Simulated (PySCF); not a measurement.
CF4, charge -1, doublet, at the geometry of the source list (a state made from the parent by changing its charge; the spin is typed, not shown lowest) (in this run its highest filled SCF level lies above zero, so its values depend strongly on the basis, on diffuse functions most of all). Base run: M062X/3-21G (PySCF).

Input for PySCF:
```python
from pyscf import gto, scf, dft

mol = gto.Mole()
mol.atom = '''
    F    -0.03650000   -1.03070000   -0.81450000
    C     0.00000000    0.00000000   -0.00000000
    F    -0.13860000    1.10930000   -0.69080000
    F    -0.97710000   -0.09710000    0.87340000
    F     1.15220000    0.01840000    0.63180000
'''
mol.basis = '3-21g'
mol.charge = -1
mol.spin = 1
mol.verbose = 4
mol.build()

mf = dft.UKS(mol)
mf.xc = 'm062x'
mf.kernel()
```

Each row names what was changed in the base input (with any setting that the change needs).

```
change                                   E (Eh)  HOMO (eV)  <S^2>  core-seconds (rough)        outcome
-----------------------------------  ----------  ---------  -----  --------------------  -------------
base                                 -434.59517      11.55  0.752                     9      converged
functional = b3lyp; dispersion = d4  -434.75441      13.23  0.751                     6      converged
functional = pbe                     -434.33516      14.31  0.751                     9      converged
functional = lc_wpbe                 -434.50822      10.16  0.752                     7      converged
functional = camb3lyp                -434.64284      11.60  0.751                     5      converged
functional = b97m_v                  -434.62422      13.95  0.752                    70      converged
functional = m06                     -434.69167      12.79  0.751                     8      converged
functional = bhandhlyp               -434.59469      11.66  0.753                     7      converged
functional = tpss                    -434.78607      14.14  0.751                    20      converged
functional = wb97m_v                 -434.67056      10.65  0.751                    40      converged
functional = pw6b95                  -435.22241      12.64  0.751                     7      converged
functional = m06l                    -434.73294      14.07  0.752                    10      converged
functional = lda,vwn                          -          -      -                     -  not converged
```

Totals shift with the method and basis; they matter in differences.

Open shells are given as the SCF converged; they aren't shown to be the lowest states, and a large step between rows can be another state.
